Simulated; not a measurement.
Stretching the Si1–H2 bond in SiH (multiplicity 2 held). Energies count from the point at 1.530 Å.


R- and RO- levels are restricted; in cc, def2 and unpolarised 6-31G sets they are followed outwards from rest. U- levels take the lowest unrestricted solution at each point, which mixes spins at long bonds. Active spaces are followed from rest. Full CI gives the lowest state of the spin. Levels need not reach the same state.

Correlated levels freeze the cores.

Run with an electronic-structure code (Gaussian orbitals). Each number belongs to the level named beside it.

```tsv
level	energy at R = 6.118 Å (eV)
RO-MP2/cc-pV(D+d)Z	[?]
U-MP2/cc-pV(D+d)Z	[?]
RO-SCS-MP2/cc-pV(D+d)Z	2.968
U-SCS-MP2/cc-pV(D+d)Z	2.861
U-CCSD/cc-pV(D+d)Z	2.898
U-CCSD(T)/cc-pV(D+d)Z	2.917
FIC-NEVPT4(SD) on CASSCF(5,5)/cc-pV(D+d)Z	2.911
FIC-MRCISD+Q on CASSCF(5,5)/cc-pV(D+d)Z	2.918
FCI/cc-pV(D+d)Z	2.921
```

Task: What belongs in the gaps?

Result: 
- RO-MP2/cc-pV(D+d)Z, energy at R = 6.118 Å (eV): 3.647
- U-MP2/cc-pV(D+d)Z, energy at R = 6.118 Å (eV): 2.755

Doubts at one or more of the structures used: a restricted determinant that unrestricted orbitals would lower (RO-MP2/cc-pV(D+d)Z, RO-SCS-MP2/cc-pV(D+d)Z); a spin-contaminated determinant (U-MP2/cc-pV(D+d)Z, U-SCS-MP2/cc-pV(D+d)Z, U-CCSD/cc-pV(D+d)Z, U-CCSD(T)/cc-pV(D+d)Z).

The program is an electronic-structure code.
